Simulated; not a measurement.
Molecule: C2HF3O, net charge 0, singlet state. 
Coordinates optimised at B3LYP-D3(BJ)/def2-TZVP:
```xyz
7

O      1.7267    -0.8687    -0.6764
C      1.1817     0.1035    -0.2544
C     -0.3170     0.1282     0.1148
F     -0.4462     0.4647     1.4121
F     -0.9157    -1.0378    -0.0890
F     -0.9367     1.0716    -0.6193
H      1.6852     1.0729    -0.0863
```


Wanted: enthalpy of formation at 298 K (from the atomisation energy, B3LYP-D3(BJ)/def2-TZVP harmonic zero-point and thermal terms from the program, and the atoms' enthalpies of formation in the G2/97 table; no spin-orbit terms, and no core term in the frozen-core levels), in kcal/mol. Valence correlation only, unless marked. UHF or UKS for open shells. No spin-orbit coupling. No relativistic terms. The coupled-cluster limit lacks core correlation, which all-electron functionals hold. Basis-set limits of correlation are two-point, X^-3; Hartree-Fock from the larger set. The bracket is a focal-point correction in the basis named.

```
level                                                                 program  enthalpy of formation at 298 K (kcal/mol)  minus last row
-------------------------------------------------------------  --------------  -----------------------------------------  --------------
B3LYP-D3(BJ)/def2-TZVPD                                       unnamed + dftd3                                     -180.1             6.1
PBE0/def2-TZVP                                                        unnamed                                     -188.3            -2.1
wB97M-V/def2-TZVPD                                                    unnamed                                     -188.0            -1.8
MP2/STO-3G                                                            unnamed                                      -22.1           164.1
CCSD/aug-cc-pVDZ                                                      unnamed                                     -118.6            67.6
CCSD(T)/aug-cc-pVTZ                                                   unnamed                                     -168.8            17.4
RI-MP2/CBS(aug-cc-pVTZ,aug-cc-pVQZ)+[CCSD(T)-MP2]/aug-cc-pVTZ         unnamed                                     -186.2             0.0
```
